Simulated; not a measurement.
hcp Cd, treated with PBE (plane waves, PAW).

Numerical settings: plane-wave cutoff 500 eV, 24×24×1 k mesh (along the axes of the cell as run), Fermi–Dirac smearing 0.1 eV, scalar-relativistic PAW data made under PBE.

Task: Give the computed surface energy of the (0001) face and work function of the (0001) face.

Result: 
* **surface energy of the (0001) face**: 0.23 J/m²
* **work function of the (0001) face**: 3.82 eV

The slab of 6 atoms is relaxed and unreconstructed.

Computed values are for the static lattice.

Computing time: about 4 core-minutes (a rough figure).
